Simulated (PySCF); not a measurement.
## Level of theory and proton affinities: cyclopentadiene

Structure: `C1=CCC=C1` (C5H6). Non-hydrogen atoms are numbered in `[CH:1]1=[CH:2][CH2:3][CH:4]=[CH:5]1`. These are map numbers, not IUPAC locants.

All levels share the PBE0-D3(BJ)/def2-SVP structures and the PBE0-D3(BJ)/def2-SVP thermal terms; only the single-point energies (PySCF) change. Values are proton affinities (298 K, kJ/mol).

proton affinity (−ΔH): the gap is larger than usual, and may come from another state, site, conformer or species, from the functional or basis, or from an outlying measurement.

Measured (NIST Chemistry WebBook): proton affinity (−ΔH) 822 kJ/mol.

```csv
level,C2,time
r2SCAN-D3(BJ)/aug-cc-pVDZ (grid 3),851,56 s
ωB97X-D3(BJ)/def2-TZVP,854,–
ωB97X-D3(BJ)/aug-cc-pVDZ,855,38 s
B97-2/def2-TZVP (grid 4),860,83 s
```

Times are wall times for all single points of a level on 1 thread of Arm Neoverse V2, a shared host; the dash marks the run that also made the structures. r2SCAN ran on a slower path of this set-up, which computes the density-fitting integrals anew in every SCF cycle while the other levels store them. So the times needn't show the usual order of cost, and those levels read slower than they are.

The spread: 9 kJ/mol, from 851 to 860.
